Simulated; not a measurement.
Results of PBE (plane waves, PAW) for bcc Ba.

A relaxed, unreconstructed slab of the (310) face has 10 atoms, two equal faces of 39.845 Å² each and an energy of -59493.6525 eV. A bulk cell of 10 atoms with the same orientation and in-plane k mesh has -59495.3921 eV. Energies are extrapolated to zero smearing.

Run with plane-wave cutoff 500 eV, 12×12×1 k mesh (along the axes of the cell as run), Fermi–Dirac smearing 0.1 eV, scalar-relativistic PAW data made under PBE.

Worked out: γ = (E_slab − N E_bulk per atom)/2A = [-59493.6525 − 10 × (-59495.3921/10)]/(2 × 39.845) = 0.0218 eV/Å². With 16.022 J/m² per eV/Å² this is 0.35 J/m², or 0.87 eV per surface cell and face.

The program is a quantum-chemistry and plane-wave code.
